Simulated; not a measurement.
Compare A (`FC1C=CC1`) with its isomer B (`C=CC(=C)F`).

Calculated with an electronic-structure code (gas phase, PBE0-D4/def2-TZVP geometries, no zero-point term in ΔE). CCSD(T)/CBS adds triple-zeta CCSD(T) − MP2 to the extrapolated MP2 energy (def2 sets, frozen cores). Functionals use def2-TZVPP. One conformer a species, not always the lowest.

(1) Which is lower in electronic energy at CCSD(T)/CBS, and by how much? (Best estimate.)

(2) Give E(B) − E(A) in kJ/mol with CCSD(T)/def2-SVP, MP2/def2-TZVPP, PBE0-D4, B2PLYP, CCSD/def2-TZVPP, LDA (SPW92), r2SCAN-D4. (Best estimate.)

(3) Does the order hold for the free energy at 298.15 K (harmonic terms from PBE0-D4)? (Estimate.)

Largest T1 diagnostic: 0.012.

Answers

(1) Computed: B, by 48.3 kJ/mol.

(2) The calculation gave: CCSD(T)/def2-SVP -51.9, MP2/def2-TZVPP -42.3, PBE0-D4 -41.3, B2PLYP -59.5, CCSD/def2-TZVPP -48.1, LDA (SPW92) -39.2, r2SCAN-D4 -59.6. None reverses the order clearly.

(3) The program gave: Yes: G(B) − G(A) = -54.6 kJ/mol, for one conformer each.

From r2SCAN to r2SCAN0 (25 % exact exchange), in def2-TZVPP and without D4, E(B) − E(A) moves by +10.4 kJ/mol. Leaving LDA and LC-ωPBE aside and taking each functional with its dispersion term where it has one, the values, not all of them listed here, spread over 41.0 kJ/mol, from BLYP-D4 to PBE-QIDH. LDA lies +12.1 kJ/mol from PBE without D4.

Wall-clock times of runs on species here (10 atoms): LC-wPBE/def2-TZVPP single point, 1.8 s on 4 threads; PBE0-D4/def2-TZVP vibrational analysis (2 runs), 92 s to 3.6 min each on 2 to 4 threads. The processor was Arm Neoverse V1 (where recorded). Some hosts were shared with other jobs. The program was a development build.
